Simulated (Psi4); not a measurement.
# AlHSCl (SMILES [SH][Al][Cl]) at UMN15/cc-pVTZ-DK (sfX2C, sweep point 2)

Aim: the vertical electron affinity of AlHSCl at UMN15/cc-pVTZ-DK (sfX2C, sweep point 2), from 2 runs. 

The results are computed with Psi4 1.11.

## Step 1: The structure to begin with

AlHSCl has 4 atoms, charge 0, and is taken as a doublet. As SMILES, `[SH][Al][Cl]`. Geometry: relaxed at PBE0-D4/def2-TZVP.

Bond lengths: S1–Al2 2.193 Å, Al2–Cl3 2.107 Å, S1–H4 1.345 Å. Angles: S1–Al2–Cl3 115.5°, Al2–S1–H4 92.8°.

## Step 2: A single-point energy at UMN15/cc-pVTZ-DK (sfX2C, sweep point 2)

The input, input.inp:

```
memory 1.6 GB

molecule mol {
  0 2
  S      0.83110155     1.86119126    -1.40727905
  Al    -0.74474107    -0.99380697     1.15103218
  Cl     0.42745605    -4.73829928     0.47432126
  H     -0.40893673     3.75696451    -0.25624686
  units au
  symmetry c1
}

set globals {
  reference uks
  puream true
  scf_type pk
  dft_radial_points 99
  dft_spherical_points 590
  maxiter 150
  relativistic x2c
}

energy_value, wavefunction = energy("mn15/cc-pVTZ-DK", return_wfn=True)
```

Launch:

```bash
$ psi4 input.inp input.out -n 1
```

input.out:

```text
[...]
  Running in c1 symmetry.
[...]
  Nuclear repulsion =  156.154884438419941
[...]
  Multiplicity = 2
[...]
  Nalpha       = 24
  Nbeta        = 23
[...]
    Number of basis functions: 116
[...]
    WARNING: The X2C and Dirac Hamiltonians have substatially different eigenvalues!
             This is probably caused by the recontraction of the basis set.
[...]
   @UKS iter   1: -1104.45593367670449   -2.71035e-01   4.34028e-03 DIIS/ADIIS
[...]
   @UKS iter   8: -1104.57134702474582   -9.57243e-08   8.21241e-07 DIIS
[...]
   @S^2 Observed:                7.519369394E-01
[...]
    Orbital Energies [Eh]
    ---------------------
    Alpha Occupied:
       1A   -100.906348     2A    -88.249841     3A    -55.526546
       4A     -9.239651     5A     -7.771176     6A     -7.195438
       7A     -7.191193     8A     -7.190385     9A     -5.916505
      10A     -5.911107    11A     -5.906779    12A     -4.129373
      13A     -2.797427    14A     -2.795324    15A     -2.791732
      16A     -0.852158    17A     -0.769081    18A     -0.475846
      19A     -0.439000    20A     -0.385679    21A     -0.379482
      22A     -0.373170    23A     -0.319549    24A     -0.239795
    Alpha Virtual:
      25A     -0.048976    26A      0.026223    27A      0.033813
[...]
  @UKS Final Energy: -1104.57134702474582
   => Energetics <=
    Nuclear Repulsion Energy =            156.1548844384199413
    One-Electron Energy =               -1838.5766188735531159
    Two-Electron Energy =                 619.8153548571508509
    DFT Exchange-Correlation Energy =     -41.9649674467633673
    Empirical Dispersion Energy =           0.0000000000000000
    VV10 Nonlocal Energy =                  0.0000000000000000
    Total Energy =                      -1104.5713470247458190
[...]
 Multipole Moments:
 ------------------------------------------------------------------------------------
     Multipole            Electronic (a.u.)      Nuclear  (a.u.)        Total (a.u.)
 ------------------------------------------------------------------------------------
 L = 1.  Multiply by 2.5417464519 to convert [e a0] to [Debye]
 Dipole X            :         -0.5972748            0.0701244           -0.5271504
 Dipole Y            :         -3.4521770            4.0397278            0.5875508
 Dipole Z            :          1.4634860           -0.9297210            0.5337650
 Magnitude           :                                                    0.9528948
[...]
```

It took 40 s on 1 thread of Intel Xeon Platinum 8488C (Sapphire Rapids), shared host; peak memory 0.88 GiB.

## Step 3: The singlet anion

The input, alclhs.inp:

```
memory 1.6 GB

molecule {
  -1 1
  S      0.83110155     1.86119126    -1.40727905
  Al    -0.74474107    -0.99380697     1.15103218
  Cl     0.42745605    -4.73829928     0.47432126
  H     -0.40893673     3.75696451    -0.25624686
  units au
  symmetry c1
}

set globals {
  basis cc-pVTZ-DK
  puream true
  scf_type pk
  dft_radial_points 99
  dft_spherical_points 590
  relativistic x2c
}

e_tot, wfn = energy("mn15", return_wfn=True)
print_variables()
```

Launch:

```bash
$ psi4 alclhs.inp alclhs.out -n 1
```

alclhs.out:

```text
[...]
  Running in c1 symmetry.
[...]
  Nuclear repulsion =  156.154884438419941
[...]
  Multiplicity = 1
[...]
  Nalpha       = 24
  Nbeta        = 24
[...]
    Number of basis functions: 116
[...]
    WARNING: The X2C and Dirac Hamiltonians have substatially different eigenvalues!
             This is probably caused by the recontraction of the basis set.
[...]
   @RKS iter   1: -1104.45704939853408   -2.72151e-01   4.96310e-03 DIIS/ADIIS
[...]
   @RKS iter   8: -1104.62616528268904   -8.54841e-08   6.77047e-07 DIIS
[...]
    Orbital Energies [Eh]
    ---------------------
    Doubly Occupied:
       1A   -100.707660     2A    -88.044525     3A    -55.265888
       4A     -9.043275     5A     -7.568261     6A     -6.997487
       7A     -6.995579     8A     -6.994219     9A     -5.714690
      10A     -5.705292    11A     -5.705041    12A     -3.871201
      13A     -2.538559    14A     -2.536239    15A     -2.533891
      16A     -0.659987    17A     -0.572178    18A     -0.279585
      19A     -0.243981    20A     -0.192490    21A     -0.190997
      22A     -0.177445    23A     -0.129050    24A      0.001547
[...]
  @RKS Final Energy: -1104.62616528268904
   => Energetics <=
    Nuclear Repulsion Energy =            156.1548844384199413
    One-Electron Energy =               -1848.4432068084815910
    Two-Electron Energy =                 629.7712488459613951
    DFT Exchange-Correlation Energy =     -42.1090917585888675
    Empirical Dispersion Energy =           0.0000000000000000
    VV10 Nonlocal Energy =                  0.0000000000000000
    Total Energy =                      -1104.6261652826892714
[...]
 Multipole Moments:
 ------------------------------------------------------------------------------------
     Multipole            Electronic (a.u.)      Nuclear  (a.u.)        Total (a.u.)
 ------------------------------------------------------------------------------------
 L = 1.  Multiply by 2.5417464519 to convert [e a0] to [Debye]
 Dipole X            :          0.4491715            0.0701244            0.5192959
 Dipole Y            :         -4.2151942            4.0397278           -0.1754664
 Dipole Z            :          0.3200446           -0.9297210           -0.6096764
 Magnitude           :                                                    0.8198549
[...]
```

Run time: 33 s. Hardware: 1 thread of Intel Xeon Platinum 8488C (Sapphire Rapids), shared host; peak memory 0.88 GiB.

## Step 4: Results

At UMN15/cc-pVTZ-DK (sfX2C, sweep point 2):

| quantity | value |
| --- | --- |
| doublet AlHSCl: total energy | -1104.57135 Eh |
| doublet AlHSCl: dipole moment | 2.42 D |
| doublet AlHSCl: HOMO energy (highest over α and β) | -6.53 eV |
| doublet AlHSCl: LUMO energy (lowest over α and β) | -2.72 eV |
| doublet AlHSCl: ⟨S²⟩ | 0.752 |
| singlet anion: total energy | -1104.62617 Eh |
| singlet anion: HOMO energy | 0.04 eV |
| singlet anion: LUMO energy | 4.44 eV |
| singlet anion: HOMO–LUMO gap (to an unbound level, set by the basis) | 4.39 eV |
| vertical electron affinity (to the singlet anion) | 1.492 eV |

**Reading.** At fixed nuclei the extra electron is bound by 1.49 eV (34 kcal/mol). The HOMO (singlet anion) lies at positive energy, 0.04 eV; only total energies tell whether the electron is bound.
